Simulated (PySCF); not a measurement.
Two species compared at the same levels of theory.

First species: 1,2,4-triazine, C₃H₃N₃.
InChI=1S/C3H3N3/c1-2-5-6-3-4-1/h1-3H

Second species: C5H10.
SMILES: `CCC1CC1`

Levels: B97-2/pcSseg-2 for dipole moment, HOMO energy, LUMO energy and HOMO–LUMO gap; PBE0-D3(BJ)/def2-TZVP for rotational constant A and rotational constant C. Geometries: PBE0-D3(BJ)/def2-TZVP. All species are isolated and taken at one optimised geometry, non-relativistic unless stated. Electronic properties by PySCF.

The conformers computed, where there is a choice (atom-mapped SMILES and torsion angles):
- `[CH3:1][CH2:2][CH:3]1[CH2:4][CH2:5]1`: C1–C2–C3–C4 -84°

Task: Which of the two has the higher HOMO–LUMO gap, and by how much?

Result: The second: 8.48 eV against 4.55 eV, a difference of 3.93 eV.

Task: Which has the higher HOMO energy?

Result: The first: -6.86 eV against -7.63 eV, a difference of 0.77 eV.

Task: Which has the higher dipole moment?

Result: The first: 2.62 D against 0.12 D, a difference of 2.50 D.

Task: Which of the two has the higher rotational constant A, and by how much?

Result: The second: 12.003 GHz against 6.683 GHz, a difference of 5.320 GHz.

Task: Which of the two has the higher LUMO energy, and by how much?

Result: The second: 0.85 eV against -2.31 eV, a difference of 3.16 eV.

Task: Which of the two has the higher rotational constant C, and by how much?

Result: The first: 3.227 GHz against 2.834 GHz, a difference of 0.393 GHz.

On the first: The dipole equals about 8.7 × 10⁻³⁰ C·m (1 D = 3.33564 × 10⁻³⁰ C·m). A dipole of 2.62 D is allowed in Cs, and pure rotational transitions are dipole-allowed. Isolated species at its PBE0-D3(BJ)/def2-TZVP geometry, gas phase.

On the second: The dipole matches unit charges of opposite sign 0.02 Å apart (1 e·Å = 4.8032 D). A dipole of 0.12 D is allowed in C1, and pure rotational transitions are dipole-allowed. The structure is a single PBE0-D3(BJ)/def2-TZVP conformer in the gas phase; no vibrational or solvent corrections.

Wall-clock times with 9 to 15 atoms in the input: B97-2/pcSseg-2 NMR shielding (2 runs), 40 to 41 s each; PBE0-D3(BJ)/def2-TZVP geometry optimisation (2 runs), 2.6 to 3.3 min each. They ran on one thread of Arm Neoverse N1 or Arm Neoverse V1. This isn't a like-for-like benchmark. The hosts were shared with other jobs, which can slow a run.
